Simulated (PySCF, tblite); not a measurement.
# CH₃Cl: deprotonation, NMR shifts, part 2 of 2

tblite 0.8.0 and PySCF 2.14.0. Atoms count from 0.

### 15 Deprotonation: wB97X-D3(BJ)/ma-def2-TZVP

This step combines the energies above: geometries from PBE0-D3(BJ)/ma-def2-SVP, zero-point and thermal terms from PBE0-D3(BJ)/ma-def2-SVP.

What the job is given:

```
{"job": {"kind": "ac", "geom": {"xc": "PBE0", "basis": "ma-def2-SVP", "d3": "d3bj", "grid": 1}, "hess": 1, "level": {"xc": "wB97X", "basis": "ma-def2-TZVP", "d3": "d3bj", "solvents": ["dichloromethane"]}}, "charge": 0, "multiplicity": 1}
C     -0.139747    -0.007506    -0.010535
Cl     1.636492     0.105155     0.035002
H     -0.430808    -0.657643    -0.843987
H     -0.490660    -0.429423     0.938617
H     -0.553054     0.997929    -0.153104
```

Output (the driver's rows laid out field by field):

```text
deprotonation site by site, wB97X-D3(BJ)/ma-def2-TZVP // PBE0-D3(BJ)/ma-def2-SVP

row 1
  formula                 CH2Cl
  charge                  -1
  multiplicity            1
  smiles                  [CH2-]Cl
  kept                    yes
  pieces                  1
  point_group             Cs
  atom                    0
  element                 C
  electronic              1707.1
  enthalpy                1673.07
  free_energy             1637.67
  solution                dichloromethane 1408.97
  vertical_detachment_ev  1.664
  share_gas               1.0
  share_solution          dichloromethane 1.0
```

Run time: 26 s. Hardware: 1 thread of Arm Neoverse V2, shared host.

Energy needed to remove a proton (kJ/mol, gas phase, 298 K for the thermal columns):

```
site   product  electronic  enthalpy  free energy
  C0  [CH2-]Cl      1707.1    1673.1       1637.7
```

Free energies in a continuum (kJ/mol, same sign; the bare proton is left unsolvated, so these are no solution acidities or basicities): dichloromethane: C0 1409.0.

### 16 NMR shifts: GIAO PBE0/pcSseg-1

What the job is given:

```
{"job": {"kind": "nmr", "xc": "PBE0", "basis": "pcSseg-1", "pop": false}, "charge": 0, "multiplicity": 1}
C     -0.139747    -0.007506    -0.010535
Cl     1.636492     0.105155     0.035002
H     -0.430808    -0.657643    -0.843987
H     -0.490660    -0.429423     0.938617
H     -0.553054     0.997929    -0.153104
```

With the program's defaults for keys left out, this is: GIAO PBE0/pcSseg-1 NMR shielding, non-relativistic, gas phase.

Output:

```text
coarse grid: 4576 points
cycle   1  E = -499.8601969813  dE = -2.492e-02  |g| = 1.677e-01  |ddm| = 1.738e+00
cycle   2  E = -499.8639966702  dE = -3.800e-03  |g| = 1.434e-01  |ddm| = 3.980e-01
cycle   3  E = -499.8689168873  dE = -4.920e-03  |g| = 2.636e-02  |ddm| = 1.769e-01
cycle   4  E = -499.8690346609  dE = -1.178e-04  |g| = 1.141e-02  |ddm| = 2.252e-02
cycle   5  E = -499.8690664153  dE = -3.175e-05  |g| = 1.421e-03  |ddm| = 8.197e-03
cycle   6  E = -499.8690668761  dE = -4.608e-07  |g| = 3.431e-04  |ddm| = 1.330e-03
final grid: 39072 points
cycle   7  E = -499.8799058354  dE = -1.115e-05  |g| = 4.918e-03  |ddm| = 9.692e-03
cycle   8  E = -499.8799043818  dE =  1.454e-06  |g| = 5.128e-03  |ddm| = 6.493e-03
cycle   9  E = -499.8799107138  dE = -6.332e-06  |g| = 7.673e-04  |ddm| = 3.675e-03
cycle  10  E = -499.8799108359  dE = -1.220e-07  |g| = 7.914e-05  |ddm| = 7.438e-04
cycle  11  E = -499.8799108374  dE = -1.556e-09  |g| = 1.337e-05  |ddm| = 1.006e-04
cycle  12  E = -499.8799108375  dE = -4.036e-11  |g| = 2.476e-06  |ddm| = 1.176e-05
converged SCF energy = -499.8799108375

GIAO shielding tensors (ppm)
atom      isotropic    diamagn.    paramagn.     s11        s22        s33       span
  0 C      153.330     247.380     -94.050    136.034    136.060    187.896     51.862
  1 Cl     941.422    1145.889    -204.468    861.419    861.455   1101.392    239.973
  2 H       28.322      28.524      -0.202     23.118     26.149     35.700     12.582
  3 H       28.321      28.533      -0.212     23.115     26.149     35.700     12.585
  4 H       28.321      28.527      -0.206     23.114     26.149     35.700     12.587
```

It took 0.95 s on 1 thread of Arm Neoverse V2, shared host.

No reference compound was run at this level, so shieldings alone are listed. Atoms listed in one row are averaged.

```
     atoms                               environment  σ (ppm)
        C0                methyl carbon bonded to Cl    153.3
H2, H3, H4  hydrogen on a methyl carbon bonded to Cl    28.32
       Cl1                      chlorine bonded to C      941
```

### 17 NMR shifts (CH2Cl−, [CH2-]Cl, multiplicity 1): GIAO PBE0/pcSseg-1

What the job is given:

```
{"job": {"kind": "nmr", "xc": "PBE0", "basis": "pcSseg-1", "pop": false}, "charge": -1, "multiplicity": 1}
C     -0.233326    -0.182276     0.069512
Cl     1.685151    -0.005605     0.222247
H     -0.530799     0.182594     1.080854
H     -0.443250     0.681945    -0.604448
```

Level: GIAO PBE0/pcSseg-1 NMR shielding, non-relativistic, gas phase.

Output:

```text
coarse grid: 3952 points
cycle   1  E = -499.1722660197  dE = -1.331e-01  |g| = 3.463e-01  |ddm| = 1.569e+00
cycle   2  E = -499.1774655839  dE = -5.200e-03  |g| = 3.584e-01  |ddm| = 9.351e-01
cycle   3  E = -499.2116497081  dE = -3.418e-02  |g| = 5.309e-02  |ddm| = 4.123e-01
cycle   4  E = -499.2122398015  dE = -5.901e-04  |g| = 2.432e-02  |ddm| = 7.054e-02
cycle   5  E = -499.2123846203  dE = -1.448e-04  |g| = 2.665e-03  |ddm| = 2.555e-02
cycle   6  E = -499.2123863455  dE = -1.725e-06  |g| = 5.803e-04  |ddm| = 3.730e-03
final grid: 33704 points
cycle   7  E = -499.2236840067  dE = -8.051e-06  |g| = 3.870e-03  |ddm| = 8.501e-03
cycle   8  E = -499.2236826815  dE =  1.325e-06  |g| = 4.081e-03  |ddm| = 7.294e-03
cycle   9  E = -499.2236869599  dE = -4.278e-06  |g| = 7.411e-04  |ddm| = 4.155e-03
cycle  10  E = -499.2236870840  dE = -1.240e-07  |g| = 1.138e-04  |ddm| = 7.811e-04
cycle  11  E = -499.2236870875  dE = -3.560e-09  |g| = 1.297e-05  |ddm| = 1.490e-04
cycle  12  E = -499.2236870876  dE = -1.348e-10  |g| = 5.401e-06  |ddm| = 6.493e-05
converged SCF energy = -499.2236870876

GIAO shielding tensors (ppm)
atom      isotropic    diamagn.    paramagn.     s11        s22        s33       span
  0 C       96.301     245.656    -149.355    -33.921     98.417    224.407    258.328
  1 Cl    1069.242    1147.564     -78.321    939.984   1131.445   1136.298    196.314
  2 H       27.435      30.910      -3.475     20.837     24.869     36.599     15.761
  3 H       27.435      30.809      -3.374     20.841     24.873     36.592     15.751
```

Wall time 0.74 s (1 thread of Arm Neoverse V2, shared host).

No reference compound was run at this level, so shieldings alone are listed. Atoms listed in one row are averaged.

```
 atoms                     environment  σ (ppm)
    C0                carbanion centre     96.3
H2, H3  hydrogen on a carbanion centre    27.44
   Cl1            chlorine bonded to C     1069
```

### 18 Spectra of the species

What the job is given:

```
{"job": {"kind": "ac", "geom": {"xc": "PBE0", "basis": "ma-def2-SVP", "d3": "d3bj", "grid": 1}, "hess": 1, "level": {"xc": "wB97X", "basis": "ma-def2-TZVP", "d3": "d3bj", "solvents": ["dichloromethane"]}, "spectra": true}, "charge": 0, "multiplicity": 1}
C     -0.139747    -0.007506    -0.010535
Cl     1.636492     0.105155     0.035002
H     -0.430808    -0.657643    -0.843987
H     -0.490660    -0.429423     0.938617
H     -0.553054     0.997929    -0.153104
```

Output:

```text
nmr CCl +0: GIAO PBE0/pcSseg-1 NMR shielding, non-relativistic, gas phase
nmr [CH2-]Cl -1: GIAO PBE0/pcSseg-1 NMR shielding, non-relativistic, gas phase
```

Run time: 1.7 s. Hardware: 1 thread of Arm Neoverse V2, shared host.

This step only lists the spectra that were run on the species above.

### 19 Outcome

This closing draws on all 2 parts.

```
                                                                  quantity                             value
                                 strongest single infrared mode (GFN2-xTB)               713 cm⁻¹, 23 km/mol
                                              zero-point energy (GFN2-xTB)                     22.9 kcal/mol
                                                               point group                               C3v
                                      rotational constants (main isotopes)          155.10, 13.32, 13.32 GHz
                                     surface potential, least and greatest                -0.70 V and 1.15 V
                       ΔH of deprotonation, C0 (wB97X-D3(BJ)/ma-def2-TZVP)                     1673.1 kJ/mol
shieldings of C, H, Cl (PBE0/pcSseg-1, a mean where the table joins atoms)  C0 153.3, H2 28.3, Cl1 941.4 ppm
```

What this shows: No mode is imaginary among the 9: a minimum at this level. The strongest single mode, at 713 cm⁻¹, moves mainly C0. Unscaled tight-binding wavenumbers are off by several per cent, some by more. Its intensities can rank the bands wrongly. Relaxing lowered the energy by 0.007 eV in 2 steps; the close pair that moved most is C0–H4, from 1.086 to 1.096 Å (PBE0/ma-def2-SVP). The ΔH of deprotonation at C0 is 1673.1 kJ/mol at wB97X-D3(BJ)/ma-def2-TZVP; zero-point and thermal terms move it by -34.0 kJ/mol from the electronic value. 

The anion's highest level is positive in at least one run, so there the basis alone may hold the extra electron.
